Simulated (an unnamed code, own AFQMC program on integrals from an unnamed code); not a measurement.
# AlN+ (doublet): AFQMC on the coupled-cluster ladder, 6-31G, part 2 of 2

unnamed code, Gaussian basis, and an in-house AFQMC program on its integrals; all values are calculated; 6-31G, frozen cores. Earlier steps stand in the parts before.

## Step 14: Phaseless AFQMC, CISD trial on UHF

It reads the integrals that the CCSD(T) run on this determinant wrote.

On the command line:

```bash
$ afqmc ham --method phaseless --trial cisd --walkers 200 --populations 1 --least-time 40 --time-step 0.005 --steps-per-block 50 --equilibration-blocks 28 --max-blocks 300 --target-error 0.00032 --factor-cut 1e-05 --start spin_pure --seed 7899 --release-times 0.24,0.51,0.99,1.62,2.4 --release-step 0.03 --release-every 4 --taylor-order 6
```

The program printed:

```text
orbitals 16  electrons 4 3  factors 90 of 271
reference energy -295.91025904 Eh
CCSD correlation -0.09397803 Eh in 19 cycles, weight of the determinant in the CISD state 0.7764
energy of the start -295.984877 Eh
 block  time / (1/Eh)  mean weight  energy / Eh
     1     0.250  1.0002  -295.994500
     2     0.500  0.9998  -296.003363
     3     0.750  1.0001  -296.003991
     4     1.000  0.9996  -296.009917
     5     1.250  1.0007  -296.010088
     6     1.500  1.0003  -296.007811
     7     1.750  0.9994  -296.008631
     8     2.000  0.9992  -296.009496
     9     2.250  1.0011  -296.016040
    10     2.500  1.0003  -296.009755
    17     4.250  0.9986  -296.019642
    25     6.250  1.0001  -296.011590
    33     8.250  0.9954  -296.013356
    41    10.250  1.0006  -296.010329
    49    12.250  0.9995  -296.012093
    57    14.250  0.9999  -296.018021
    65    16.250  0.9999  -296.015026
    73    18.250  1.0004  -296.006648
    81    20.250  0.9993  -296.009075
    89    22.250  0.9994  -296.009336
    97    24.250  1.0000  -296.009848
   105    26.250  0.9994  -296.010491
   113    28.250  1.0009  -296.015492
   121    30.250  1.0005  -296.021464
   129    32.250  1.0001  -296.010792
   137    34.250  0.9999  -296.015418
   145    36.250  1.0007  -296.007304
   153    38.250  1.0007  -296.003949
   161    40.250  0.9955  -296.014828
   169    42.250  1.0011  -296.011613
   177    44.250  1.0003  -296.011783
   185    46.250  1.0005  -296.008749
   193    48.250  1.0001  -296.019136
   201    50.250  1.0013  -296.013472
   209    52.250  1.0008  -296.013040
   217    54.250  1.0013  -296.011557
   225    56.250  1.0005  -296.008952
   233    58.250  0.9996  -296.007837
   241    60.250  1.0005  -296.020303
   249    62.250  0.9995  -296.012394
   257    64.250  1.0001  -296.015874
   265    66.250  1.0014  -296.015233
   273    68.250  0.9998  -296.007369
   281    70.250  0.9998  -296.012197
   289    72.250  1.0000  -296.011388
   297    74.250  1.0004  -296.013769
   305    76.250  1.0005  -296.011829
   313    78.250  0.9995  -296.011711
   321    80.250  1.0005  -296.007458
blocks merged  error / Eh  count
     1  0.000208  300
     2  0.000259  150
     4  0.000320  75
     8  0.000356  37
    16  0.000355  18
    32  0.000225  9
released: time / (1/Eh)  energy / Eh  error  mean overlap
  0.24  -296.012226  0.000484  1.0018
  0.51  -296.012353  0.000368  1.0034
  0.99  -296.013214  0.000372  0.9989
  1.62  -296.013743  0.000465  0.9955
  2.40  -296.013477  0.000474  1.0047
energy -296.011854 +/- 0.000356 Eh
```

Energy -8054.8929 ± 0.0097 eV. Caveats: constraint bias not in the error; large difference.

## Step 15: Phaseless AFQMC, CISD trial on UHF (settings varied)

It reads the integrals that the CCSD(T) run on this determinant wrote.

On the command line:

```bash
$ afqmc ham --method phaseless --trial cisd --walkers 80 --populations 1 --least-time 40 --time-step 0.01 --steps-per-block 10 --equilibration-blocks 30 --max-blocks 600 --target-error 0.00064 --factor-cut 1e-05 --start spin_pure --seed 103 --taylor-order 8
```

The program printed:

```text
orbitals 16  electrons 4 3  factors 90 of 271
reference energy -295.91025904 Eh
CCSD correlation -0.09397803 Eh in 19 cycles, weight of the determinant in the CISD state 0.7764
energy of the start -295.984877 Eh
 block  time / (1/Eh)  mean weight  energy / Eh
     1     0.100  0.9998  -295.989933
     2     0.200  1.0004  -295.992628
     3     0.300  1.0013  -295.995792
     4     0.400  1.0014  -295.997543
     5     0.500  1.0050  -295.999356
     6     0.600  0.9995  -296.001518
     7     0.700  0.9978  -296.002288
     8     0.800  0.9997  -296.007548
     9     0.900  1.0036  -296.005994
    10     1.000  1.0000  -296.006116
    16     1.600  1.0007  -296.004951
    31     3.100  1.0014  -296.009535
    46     4.600  0.9996  -296.020486
    61     6.100  1.0009  -296.010437
    76     7.600  0.9980  -296.020982
    91     9.100  1.0019  -296.011156
   106    10.600  0.9965  -296.011203
   121    12.100  0.9988  -296.022812
   136    13.600  0.9971  -296.034543
   151    15.100  0.9983  -296.012237
   166    16.600  1.0019  -296.016198
   181    18.100  1.0037  -296.017706
   196    19.600  1.0019  -296.012944
   211    21.100  1.0050  -296.003733
   226    22.600  1.0021  -296.005465
   241    24.100  0.9982  -296.007694
   256    25.600  1.0012  -296.016341
   271    27.100  1.0026  -296.008036
   286    28.600  1.0005  -296.011708
   301    30.100  0.9991  -296.003652
   316    31.600  1.0014  -296.009609
   331    33.100  1.0024  -296.018640
   346    34.600  0.9982  -296.012301
   361    36.100  1.0016  -296.019015
   376    37.600  1.0047  -296.009248
   391    39.100  0.9975  -296.013460
   406    40.600  0.9995  -296.004166
   421    42.100  1.0029  -296.012613
   436    43.600  0.9989  -296.017315
   451    45.100  1.0046  -296.007935
   466    46.600  0.9995  -296.013186
   481    48.100  1.0006  -296.011714
   496    49.600  1.0022  -296.017565
   511    51.100  0.9943  -296.011294
   526    52.600  1.0026  -296.009693
   541    54.100  1.0033  -296.006660
   556    55.600  0.9977  -296.014258
   571    57.100  0.9983  -296.016555
   586    58.600  0.9985  -296.006970
   601    60.100  0.9924  -296.007838
   616    61.600  1.0001  -296.005739
blocks merged  error / Eh  count
     1  0.000239  600
     2  0.000320  300
     4  0.000418  150
     8  0.000522  75
    16  0.000644  37
    32  0.000731  18
    64  0.000901  9
energy -296.013179 +/- 0.000731 Eh
```

Energy -8054.9289 ± 0.0199 eV. Caveats: constraint bias not in the error; large difference. The error still grows with block length (0.0175 to 0.0245 eV), so the bar may be too small.

## Step 16: AFQMC on the ladder

The full CI on restricted orbitals is not used as the yardstick for these unrestricted rows.

On the UHF determinant, counted from CCSDTQ (a yardstick, not exact):

| level | energy (eV) | from CCSDTQ (kJ/mol) | statistical error (kJ/mol) |
| --- | --- | --- | --- |
| HF | -8052.1284 | +271.2 |  |
| MP2 | -8053.9919 | +91.4 |  |
| CCSD | -8054.6856 | +24.5 |  |
| CCSD(T) | -8054.8079 | +12.7 |  |
| CCSDT(Q) | -8054.9549 | -1.5 |  |
| CCSDTQ | -8054.9393 | 0.0 |  |
| Phaseless AFQMC, CISD trial, step 0.005, 200 walkers | -8054.8929 | +4.5 | 0.9 |
| Phaseless AFQMC, CISD trial, step 0.01, 80 walkers | -8054.9289 | +1.0 | 1.9 |

The functionals' totals stand on their own zeros and serve differences with other points: PBE -8066.651 eV; r2SCAN -8070.462 eV; PBE0 -8067.120 eV; B3LYP -8072.534 eV; wB97M-V -8071.157 eV; B2PLYP -8066.966 eV.

## Step 17: What came out

This closing draws on all 2 parts.

| quantity | value |
| --- | --- |
| CCSD(T) on UHF from CCSDTQ | +12.7 kJ/mol |
| Phaseless AFQMC, CISD trial on UHF from CCSDTQ | +4.5 ± 0.9 kJ/mol |

**Reading.** On UHF the phaseless walk with the CISD trial lies +4.5 kJ/mol from CCSDTQ, 5 times its error bar. Error bars are statistical and leave out the constraint, the time step and what remains of the start.
